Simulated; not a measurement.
Born–Oppenheimer molecular dynamics of C₂H₉B (12 atoms, charge 0, multiplicity 1). It starts at the highest image of a converged band, a first-order saddle point between two minima.

These are results of RKS B3LYP-D4/6-31G*, not measurements.

```json
{"ensemble": "NVE (velocity Verlet)", "time step": "0.5 fs", "steps asked": "200", "starting velocities drawn for": "100 K", "seed": "6803"}
```

Frames 0.5 fs apart, positions in Å, forces in eV/Å.

Velocities at 70 fs (Å/ps):

```
B 2.47 1.62 -25.18
C 2.83 -0.75 27.76
H 7.89 -0.74 9.45
H -13.78 -2.21 9.14
H -11.94 -13.79 34.09
C -4.20 -1.93 -2.79
H 1.48 2.36 -5.09
H 6.00 6.66 -13.19
H -21.75 -6.58 -22.02
H 5.96 5.11 -41.16
H 1.63 5.06 -34.43
H 14.29 18.66 35.65
```

```xyz
12
Properties=species:S:1:pos:R:3:forces:R:3 time_fs=70 energy_less_start_eV=-1.152 T=991
B -0.199 -0.233 -1.320 0.07 -0.23 0.37
C 0.240 -0.231 3.148 0.33 0.96 0.66
H -0.340 0.356 3.903 0.67 -0.13 -0.55
H 1.289 -0.393 3.475 -0.60 0.03 0.05
H 0.275 0.287 2.183 -0.20 0.02 0.10
C 1.253 -0.001 -0.771 -0.51 0.50 -0.36
H 1.714 -0.765 -0.134 -0.21 0.03 -0.08
H 1.786 -0.036 -1.738 0.29 -0.06 -0.11
H 1.435 1.009 -0.387 0.08 -0.11 0.17
H -0.992 0.618 -1.619 0.31 0.21 0.07
H -0.564 -1.340 -1.546 -0.03 -0.35 -0.05
H -0.281 -1.161 3.057 -0.19 -0.88 -0.28
12
Properties=species:S:1:pos:R:3:forces:R:3 time_fs=70.5 energy_less_start_eV=-1.145 T=986
B -0.198 -0.232 -1.332 0.06 -0.23 0.36
C 0.242 -0.231 3.162 0.29 1.12 0.56
H -0.335 0.356 3.907 0.56 0.00 -0.35
H 1.281 -0.394 3.479 -0.27 0.01 0.17
H 0.269 0.280 2.200 -0.17 0.12 -0.10
C 1.251 -0.002 -0.772 -0.49 0.35 -0.68
H 1.715 -0.764 -0.137 -0.21 0.02 -0.05
H 1.789 -0.033 -1.745 0.18 -0.07 0.06
H 1.425 1.006 -0.398 0.14 0.09 0.29
H -0.988 0.621 -1.639 0.35 0.19 0.09
H -0.563 -1.338 -1.563 -0.03 -0.36 -0.04
H -0.274 -1.153 3.075 -0.40 -1.24 -0.30
12
Properties=species:S:1:pos:R:3:forces:R:3 time_fs=71 energy_less_start_eV=-1.129 T=973
B -0.197 -0.232 -1.345 0.05 -0.24 0.33
C 0.243 -0.231 3.176 0.19 1.17 0.40
H -0.329 0.355 3.910 0.42 0.14 -0.11
H 1.273 -0.395 3.484 0.11 -0.02 0.30
H 0.262 0.274 2.217 -0.14 0.21 -0.29
C 1.249 -0.003 -0.774 -0.47 0.21 -0.99
H 1.715 -0.763 -0.140 -0.20 0.00 -0.03
H 1.793 -0.030 -1.752 0.08 -0.08 0.23
H 1.414 1.003 -0.408 0.19 0.29 0.40
H -0.984 0.624 -1.660 0.38 0.16 0.11
H -0.562 -1.336 -1.581 -0.03 -0.34 -0.04
H -0.268 -1.147 3.091 -0.57 -1.50 -0.31
12
Properties=species:S:1:pos:R:3:forces:R:3 time_fs=71.5 energy_less_start_eV=-1.109 T=958
B -0.196 -0.231 -1.357 0.03 -0.28 0.30
C 0.245 -0.231 3.190 0.03 1.06 0.19
H -0.322 0.355 3.913 0.25 0.31 0.15
H 1.265 -0.396 3.490 0.49 -0.05 0.42
H 0.255 0.268 2.233 -0.11 0.29 -0.47
C 1.246 -0.004 -0.775 -0.45 0.10 -1.26
H 1.714 -0.762 -0.142 -0.19 -0.01 0.00
H 1.797 -0.027 -1.758 -0.02 -0.09 0.38
H 1.404 1.000 -0.417 0.24 0.45 0.49
H -0.979 0.627 -1.680 0.41 0.13 0.13
H -0.562 -1.336 -1.598 -0.03 -0.31 -0.02
H -0.263 -1.145 3.107 -0.65 -1.61 -0.30
12
Properties=species:S:1:pos:R:3:forces:R:3 time_fs=72 energy_less_start_eV=-1.090 T=943
B -0.194 -0.230 -1.369 0.02 -0.32 0.27
C 0.246 -0.231 3.204 -0.19 0.81 -0.08
H -0.314 0.356 3.917 0.07 0.47 0.41
H 1.258 -0.397 3.497 0.85 -0.07 0.52
H 0.248 0.262 2.249 -0.08 0.34 -0.60
C 1.244 -0.004 -0.777 -0.42 0.03 -1.48
H 1.714 -0.760 -0.145 -0.18 -0.03 0.03
H 1.801 -0.024 -1.763 -0.10 -0.10 0.49
H 1.395 0.999 -0.425 0.27 0.57 0.57
H -0.973 0.631 -1.699 0.42 0.11 0.14
H -0.561 -1.336 -1.616 -0.01 -0.26 -0.01
H -0.260 -1.148 3.123 -0.65 -1.56 -0.27
12
Properties=species:S:1:pos:R:3:forces:R:3 time_fs=72.5 energy_less_start_eV=-1.076 T=933
B -0.193 -0.230 -1.382 0.01 -0.38 0.24
C 0.248 -0.230 3.218 -0.41 0.44 -0.36
H -0.306 0.357 3.921 -0.11 0.62 0.66
H 1.253 -0.399 3.505 1.14 -0.09 0.59
H 0.240 0.258 2.262 -0.05 0.37 -0.68
C 1.241 -0.005 -0.780 -0.40 0.02 -1.63
H 1.712 -0.759 -0.148 -0.17 -0.05 0.06
H 1.804 -0.022 -1.767 -0.17 -0.10 0.58
H 1.386 0.999 -0.432 0.29 0.62 0.61
H -0.966 0.636 -1.719 0.43 0.09 0.16
H -0.560 -1.337 -1.633 0.00 -0.20 0.01
H -0.259 -1.153 3.137 -0.57 -1.34 -0.23
12
Properties=species:S:1:pos:R:3:forces:R:3 time_fs=73 energy_less_start_eV=-1.071 T=930
B -0.192 -0.229 -1.394 0.01 -0.44 0.21
C 0.249 -0.230 3.232 -0.62 0.01 -0.64
H -0.298 0.361 3.927 -0.26 0.74 0.86
H 1.251 -0.400 3.514 1.31 -0.09 0.61
H 0.233 0.254 2.274 -0.01 0.36 -0.69
C 1.239 -0.006 -0.782 -0.37 0.07 -1.72
H 1.710 -0.758 -0.150 -0.17 -0.07 0.08
H 1.808 -0.020 -1.769 -0.21 -0.11 0.63
H 1.378 1.000 -0.437 0.30 0.59 0.62
H -0.958 0.640 -1.738 0.43 0.07 0.17
H -0.560 -1.339 -1.651 0.01 -0.12 0.03
H -0.259 -1.163 3.151 -0.42 -1.01 -0.17
12
Properties=species:S:1:pos:R:3:forces:R:3 time_fs=73.5 energy_less_start_eV=-1.076 T=933
B -0.190 -0.229 -1.406 0.00 -0.51 0.18
C 0.251 -0.229 3.246 -0.77 -0.43 -0.88
H -0.292 0.365 3.935 -0.36 0.79 1.00
H 1.252 -0.402 3.525 1.35 -0.07 0.60
H 0.225 0.251 2.285 0.03 0.31 -0.64
C 1.236 -0.007 -0.785 -0.34 0.18 -1.73
H 1.708 -0.757 -0.153 -0.17 -0.07 0.10
H 1.810 -0.018 -1.770 -0.23 -0.11 0.65
H 1.371 1.003 -0.441 0.29 0.50 0.61
H -0.949 0.645 -1.756 0.41 0.06 0.17
H -0.559 -1.340 -1.668 0.03 -0.05 0.05
H -0.260 -1.174 3.165 -0.24 -0.60 -0.09
12
Properties=species:S:1:pos:R:3:forces:R:3 time_fs=74 energy_less_start_eV=-1.089 T=943
B -0.189 -0.229 -1.418 0.01 -0.57 0.15
C 0.252 -0.228 3.260 -0.84 -0.81 -1.04
H -0.285 0.372 3.945 -0.40 0.78 1.04
H 1.256 -0.404 3.537 1.23 -0.04 0.53
H 0.218 0.249 2.294 0.07 0.25 -0.54
C 1.233 -0.007 -0.789 -0.32 0.33 -1.67
H 1.706 -0.757 -0.155 -0.17 -0.08 0.11
H 1.813 -0.016 -1.770 -0.23 -0.11 0.62
H 1.364 1.007 -0.443 0.27 0.35 0.56
H -0.938 0.649 -1.774 0.39 0.05 0.17
H -0.559 -1.342 -1.686 0.05 0.03 0.08
H -0.261 -1.187 3.178 -0.06 -0.17 -0.02
12
Properties=species:S:1:pos:R:3:forces:R:3 time_fs=74.5 energy_less_start_eV=-1.105 T=955
B -0.188 -0.229 -1.430 0.01 -0.63 0.13
C 0.253 -0.228 3.273 -0.84 -1.10 -1.11
H -0.280 0.381 3.958 -0.38 0.68 0.99
H 1.264 -0.406 3.551 0.99 0.02 0.43
H 0.210 0.247 2.301 0.11 0.16 -0.39
C 1.230 -0.008 -0.792 -0.30 0.50 -1.54
H 1.702 -0.756 -0.157 -0.18 -0.07 0.11
H 1.814 -0.015 -1.768 -0.20 -0.10 0.56
H 1.358 1.012 -0.444 0.25 0.16 0.50
H -0.927 0.654 -1.792 0.36 0.05 0.17
H -0.558 -1.344 -1.703 0.06 0.09 0.10
H -0.263 -1.200 3.192 0.12 0.23 0.05
12
Properties=species:S:1:pos:R:3:forces:R:3 time_fs=75 energy_less_start_eV=-1.120 T=966
B -0.186 -0.229 -1.442 0.03 -0.68 0.11
C 0.254 -0.228 3.287 -0.78 -1.26 -1.10
H -0.276 0.391 3.973 -0.29 0.52 0.86
H 1.273 -0.408 3.566 0.66 0.09 0.31
H 0.203 0.246 2.308 0.16 0.07 -0.21
C 1.228 -0.009 -0.796 -0.29 0.68 -1.36
H 1.699 -0.756 -0.159 -0.20 -0.06 0.11
H 1.815 -0.013 -1.764 -0.15 -0.10 0.47
H 1.353 1.017 -0.444 0.22 -0.04 0.42
H -0.915 0.659 -1.810 0.33 0.05 0.16
H -0.557 -1.345 -1.720 0.07 0.15 0.11
H -0.264 -1.213 3.205 0.26 0.59 0.12
12
Properties=species:S:1:pos:R:3:forces:R:3 time_fs=75.5 energy_less_start_eV=-1.128 T=972
B -0.185 -0.229 -1.454 0.04 -0.71 0.10
C 0.254 -0.228 3.300 -0.69 -1.31 -1.01
H -0.273 0.403 3.990 -0.17 0.30 0.66
H 1.284 -0.410 3.581 0.28 0.17 0.17
H 0.197 0.245 2.314 0.20 -0.03 -0.01
C 1.225 -0.009 -0.801 -0.29 0.85 -1.14
H 1.695 -0.756 -0.160 -0.22 -0.05 0.10
H 1.816 -0.012 -1.760 -0.08 -0.09 0.34
H 1.348 1.022 -0.443 0.18 -0.25 0.34
H -0.903 0.664 -1.827 0.28 0.05 0.15
H -0.556 -1.347 -1.736 0.07 0.20 0.13
H -0.265 -1.225 3.219 0.38 0.88 0.17
```

Of the whole run (100 fs, mean temperature of the second half 971 K): The conserved energy stayed within 0.097 meV per atom of its start (net change 0.081 meV per atom), so the integration is sound. The kinetic energy rose, since the run started high on the potential surface and went downhill. It ends in pieces (CH4 + CH5B), so much of that is their flight and rotation, not heat. A run of 0.1 ps of so small a system gives no equilibrium averages. The orbitals stay closed-shell, which can raise the energy where a bond breaks towards radicals; this wasn't checked here.

The run took 2.9 min on 1 thread of AMD EPYC 9R45 96-Core Processor (Zen 5) (shared host), peak memory 0.14 GiB.
